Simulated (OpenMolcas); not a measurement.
**A workflow on PH2 (SMILES [PH2])**

Aim: a series of 9 runs (ROHF/pcseg-0, CASSCF(7,6)/pcseg-0, CASPT2(7,6)/pcseg-0, CASPT2[IPEA 0](7,6)/pcseg-0, SC-NEVPT2(7,6)/pcseg-0, PC-NEVPT2(7,6)/pcseg-0, MC-PDFT[tPBE](7,6)/pcseg-0, MRCI(7,6)/pcseg-0, and more) of PH2. 

The results are computed with OpenMolcas 26.06.

### Step 1. The system as given

The species is PH2 (3 atoms), meant as a doublet with charge 0. SMILES: `[PH2]`. The P1–H2 distance was set to 2.088 Å, away from the relaxed value. At this shape a bond of the SMILES string is far longer than usual.

Bond lengths: P1–H3 1.392 Å. A long bond or contact: P1–H2 2.088 Å.

### Step 2. The energy at ROHF/pcseg-0 (run 1)

Contents of step1.input:

```
* H2P Hartree-Fock
>>> EXPORT MOLCAS_PRINT=2
&GATEWAY
BasLib
$CurrDir
Coord
3
angstrom
P        0.715954      -0.967817       0.292811
H        0.111510       1.027360       0.172420
H       -0.424496      -1.389687      -0.384969
Basis
pcseg-0
Group
NoSym
&SEWARD
&SCF
UHF
Spin
2
PrOrbitals
1 1
&RASSCF
FileOrb
$Project.UnaOrb
Spin
2
Nactel
1 0 0
Inactive
8
Ras2
1
OutOrbitals
Canonical
OrbListing
Nothing
```

The basis set pcseg-0 is read from a file made from the Basis Set Exchange's data (not shown).

Run with:

```sh
$ export MOLCAS_MEM=1860
$ pymolcas step1.input > step1.log
```

The program printed, cut to the lines that bear on the results:

```text
--- Start Module: gateway ---
[...]
--- Stop Module: gateway /rc=_RC_ALL_IS_WELL_ ---
[...]
      Basis functions           17
[...]
--- Start Module: scf ---
[...]
       Convergence after  24 Iterations
[...]
::    Total SCF energy                               -341.3581012392
[...]
      Total spin, S                                     0.7206346054
[...]
--- Stop Module: scf /rc=_RC_ALL_IS_WELL_ ---
--- Start Module: rasscf ---
[...]
      Number of active orbitals                  1
[...]
      Spin quantum number                      0.5
[...]
      Active orbitals                            1
[...]
      Number of CSFs                             1
[...]
      Number of root(s) required                 1
[...]
      Convergence after 11 iterations
[...]
      printout of CI-coefficients larger than  0.05 for root  1
      energy=    -341.342924
      conf/sym  1     Coeff  Weight
             1  u   1.00000 1.00000
      Natural orbitals and occupation numbers for root  1
      sym 1:   1.000000
      ************************************************************************************************************************
      *                                                    Final results                                                     *
[...]
::    RASSCF root number  1 Total energy:   -341.34292402
[...]
      Total electronic charge=   17.000000
      Total            charge=   -0.000000
[...]
      Dipole Moment (debye):
      Origin of the operator (angstrom)=    0.6626   -0.9198    0.2684
                   X= -7.8873E-01               Y= -7.8244E-01               Z= -5.2157E-01           Total=  1.2273E+00
      Quadrupole Moment (debye*angstrom):
[...]
--- Stop Module: rasscf /rc=_RC_ALL_IS_WELL_ ---
[...]
```

It took 2.6 s on 1 thread of Arm Neoverse V1, shared host; peak memory 0.37 GiB.

### Step 3. The energy at CASSCF(7,6)/pcseg-0 (run 2)

Contents of step2.input:

```
* H2P CASSCF

&GATEWAY
  BASLIB
  $CurrDir
  COORD
  3
  angstrom
  P        0.715954      -0.967817       0.292811
  H        0.111510       1.027360       0.172420
  H       -0.424496      -1.389687      -0.384969
  BASIS
  pcseg-0
  GROUP
  NoSym

&SEWARD

&RASSCF
  FILEORB
  $CurrDir/step1.RasOrb
  SPIN
  2
  NACTEL
  7 0 0
  INACTIVE
  5
  RAS2
  6
  ORBLISTING
  Nothing
  ORBAPPEAR
  Compact
```

The basis set pcseg-0 is read from a file made from the Basis Set Exchange's data (not shown).

Run with:

```sh
$ export MOLCAS_MEM=1860
$ pymolcas step2.input > step2.log
```

The program printed, cut to the lines that bear on the results:

```text
--- Start Module: gateway ---
[...]
--- Stop Module: gateway /rc=_RC_ALL_IS_WELL_ ---
--- Start Module: seward ---
[...]
      Basis functions           17
--- Stop Module: seward /rc=_RC_ALL_IS_WELL_ ---
--- Start Module: rasscf ---
[...]
      Number of active orbitals                  6
[...]
      Spin quantum number                      0.5
[...]
      Active orbitals                            6
[...]
      Number of CSFs                           210
[...]
      Number of root(s) required                 1
[...]
      Convergence after 11 iterations
[...]
      printout of CI-coefficients larger than  0.05 for root  1
      energy=    -341.405483
      conf/sym  111111     Coeff  Weight
             1  222u00   0.94703 0.89687
             5  22udu0   0.10259 0.01052
             6  22uud0   0.05897 0.00348
            32  220u20   0.26578 0.07064
            61  202u02   0.10937 0.01196
      Natural orbitals and occupation numbers for root  1
      sym 1:   1.995325   1.971521   1.840587   1.000000   0.161582   0.030986
      ************************************************************************************************************************
      *                                                    Final results                                                     *
[...]
::    RASSCF root number  1 Total energy:   -341.40548276
[...]
      Total electronic charge=   17.000000
      Total            charge=   -0.000000
[...]
      Dipole Moment (debye):
      Origin of the operator (angstrom)=    0.6626   -0.9198    0.2684
                   X= -8.8817E-01               Y= -5.0337E-01               Z= -5.4667E-01           Total=  1.1580E+00
      Quadrupole Moment (debye*angstrom):
[...]
--- Stop Module: rasscf /rc=_RC_ALL_IS_WELL_ ---
[...]
```

Run time: 2.1 s. Hardware: 1 thread of Arm Neoverse V1, shared host; peak memory 0.37 GiB.

Runs 3 to 4 aren't shown in full; the table further down has their settings and results.

### Step 4. A single-point energy at SC-NEVPT2(7,6)/pcseg-0 (run 5)

Contents of step5.inp:

```
* H2P NEVPT2

&GATEWAY
  BasLib=$CurrDir
  Coord
  3
  angstrom
  P        0.715954      -0.967817       0.292811
  H        0.111510       1.027360       0.172420
  H       -0.424496      -1.389687      -0.384969
  Basis=pcseg-0
  Group=NoSym

&SEWARD

&RASSCF
  FileOrb=$CurrDir/step2.RasOrb
  Spin=2
  Nactel=7 0 0
  Inactive=5
  Ras2=6
  OrbListing=Nothing
  OrbAppear=Compact

&CASPT2
  SC-NEVPT2
  Frozen=5
```

The basis set pcseg-0 is read from a file made from the Basis Set Exchange's data (not shown).

Run with:

```sh
$ export MOLCAS_MEM=1860
$ pymolcas step5.inp > step5.log
```

The program printed, cut to the lines that bear on the results:

```text
--- Start Module: gateway ---
[...]
--- Stop Module: gateway /rc=_RC_ALL_IS_WELL_ ---
[...]
      Basis functions           17
[...]
--- Start Module: rasscf ---
[...]
      Number of active orbitals                  6
[...]
      Spin quantum number                      0.5
[...]
      Active orbitals                            6
[...]
      Number of CSFs                           210
[...]
      Number of root(s) required                 1
[...]
      Convergence after  4 iterations
[...]
      printout of CI-coefficients larger than  0.05 for root  1
      energy=    -341.405483
      conf/sym  111111     Coeff  Weight
             1  222u00   0.94703 0.89687
             5  22udu0   0.10259 0.01052
             6  22uud0   0.05897 0.00348
            32  220u20   0.26579 0.07064
            61  202u02   0.10937 0.01196
      Natural orbitals and occupation numbers for root  1
      sym 1:   1.995325   1.971521   1.840585   1.000000   0.161583   0.030986
      ************************************************************************************************************************
      *                                                    Final results                                                     *
[...]
::    RASSCF root number  1 Total energy:   -341.40548276
[...]
      Total electronic charge=   17.000000
      Total            charge=   -0.000000
[...]
      Dipole Moment (debye):
      Origin of the operator (angstrom)=    0.6626   -0.9198    0.2684
                   X= -8.8819E-01               Y= -5.0335E-01               Z= -5.4667E-01           Total=  1.1581E+00
      Quadrupole Moment (debye*angstrom):
[...]
--- Stop Module: rasscf /rc=_RC_ALL_IS_WELL_ ---
--- Start Module: caspt2 ---
[...]
 ###    WARNING: User changed nr of frozen orbitals.                         ###
 ###############################################################################
[...]
      E2 (Variational):          -0.0187279942
[...]
      E2 (Variational):          -0.0184251498
      Total energy:            -341.4239079080
[...]
      Reference weight:           0.99260
[...]
::    SC-NEVPT2 Root  1     Total energy:   -341.42390791
[...]
--- Stop Module: caspt2 /rc=_RC_ALL_IS_WELL_ ---
[...]
```

Wall time 1.9 s (1 thread of Arm Neoverse V1, shared host); peak memory 0.37 GiB.

Runs 6 to 8 aren't shown in full; the table further down has their settings and results.

### Step 5. A single-point energy at MRACPF(7,6)/pcseg-0 (run 9)

Contents of step9.input:

```
&GATEWAY
  BasLib = $CurrDir
  Coord
  3
  angstrom
  P        0.715954      -0.967817       0.292811
  H        0.111510       1.027360       0.172420
  H       -0.424496      -1.389687      -0.384969
  Basis = pcseg-0
  Group = NoSym

&SEWARD

&RASSCF
  FileOrb = $CurrDir/step2.RasOrb
  Spin = 2
  Nactel = 7 0 0
  Inactive = 5
  Ras2 = 6
  OrbListing = Nothing
  OrbAppear = Compact

&MOTRA
  LumOrb
  Frozen = 5

&GUGA
  Electrons = 7
  Spin = 2
  Inactive = 0
  Active = 6
  CIAll = 1

&MRCI
  ACPF
```

The basis set pcseg-0 is read from a file made from the Basis Set Exchange's data (not shown).

Run with:

```sh
$ export MOLCAS_MEM=1860
$ pymolcas step9.input > step9.log
```

The program printed, cut to the lines that bear on the results:

```text
--- Start Module: gateway ---
[...]
--- Stop Module: gateway /rc=_RC_ALL_IS_WELL_ ---
[...]
      Basis functions           17
[...]
      Number of active orbitals                  6
[...]
      Spin quantum number                      0.5
[...]
      Active orbitals                            6
[...]
      Number of CSFs                           210
[...]
      Number of root(s) required                 1
[...]
      Convergence after  4 iterations
[...]
      printout of CI-coefficients larger than  0.05 for root  1
      energy=    -341.405483
      conf/sym  111111     Coeff  Weight
             1  222u00   0.94703 0.89687
             5  22udu0   0.10259 0.01052
             6  22uud0   0.05897 0.00348
            32  220u20   0.26579 0.07064
            61  202u02   0.10937 0.01196
      Natural orbitals and occupation numbers for root  1
      sym 1:   1.995325   1.971521   1.840585   1.000000   0.161583   0.030986
      ************************************************************************************************************************
      *                                                    Final results                                                     *
[...]
::    RASSCF root number  1 Total energy:   -341.40548276
[...]
      Dipole Moment (debye):
      Origin of the operator (angstrom)=    0.6626   -0.9198    0.2684
                   X= -8.8819E-01               Y= -5.0335E-01               Z= -5.4667E-01           Total=  1.1581E+00
      Quadrupole Moment (debye*angstrom):
[...]
      *** WARNING: Default frozen orbitals is overwritten by user input.
      *** Default values:   5
[...]
--- Start Module: guga ---
[...]
--- Stop Module: guga /rc=_RC_ALL_IS_WELL_ ---
--- Start Module: mrci ---
[...]
       USE THE DEFAULT ACPF G-VALUE GFAC=  0.28571428571428570
[...]
    MR ACPF CALCULATION.
[...]
            REFERENCE CI ENERGY:  -341.40548276
[...]
        ACPF CORRELATION ENERGY:    -0.02498210
                    ACPF ENERGY:  -341.43046486
[...]
      Total electronic charge=   17.000000
      Total            charge=    0.000000
[...]
  ACPF State   1     Total energy:   -341.43046486
[...]
--- Stop Module: mrci /rc=_RC_ALL_IS_WELL_ ---
[...]
```

Run time: 2.3 s. Hardware: 1 thread of Arm Neoverse V1, shared host; peak memory 0.37 GiB.

### Step 6. All runs side by side

```csv
run,level,active rule,inactive,energy (Eh),dipole moment (D) of the reference,wall time
1,ROHF/pcseg-0,–,–,-341.342924,1.23,2.6 s
2,"CASSCF(7,6)/pcseg-0",full valence,5,-341.405483,1.16,2.1 s
3,"CASPT2(7,6)/pcseg-0",full valence,5,-341.425606,1.16,2 s
4,"CASPT2[IPEA 0](7,6)/pcseg-0",full valence,5,-341.426261,1.16,1.9 s
5,"SC-NEVPT2(7,6)/pcseg-0",full valence,5,-341.423908,1.16,1.9 s
6,"PC-NEVPT2(7,6)/pcseg-0",full valence,5,-341.424211,1.16,2 s
7,"MC-PDFT[tPBE](7,6)/pcseg-0",full valence,5,-341.858014,1.16,2.1 s
8,"MRCI(7,6)/pcseg-0",full valence,5,-341.430223,1.16,2.3 s
9,"MRACPF(7,6)/pcseg-0",full valence,5,-341.430465,1.16,2.3 s
```

### Step 7. What came out

| quantity | value |
| --- | --- |
| run 9, MRACPF(7,6)/pcseg-0: total energy | -341.43046 Eh |
| run 9, MRACPF(7,6)/pcseg-0: dipole moment (CASSCF density) | 1.16 D |

What this shows: Below the ROHF energy at the same shape and in the same basis (pcseg-0): CASSCF(7,6) -62.6 mEh; CASPT2(7,6) -82.7 mEh; CASPT2[IPEA 0](7,6) -83.3 mEh; SC-NEVPT2(7,6) -81.0 mEh; PC-NEVPT2(7,6) -81.3 mEh; MRCI(7,6) -87.3 mEh. Active-space methods hold only the correlation inside their space unless a perturbation or CI step follows. All runs together took 19 s, the longest 2.6 s.
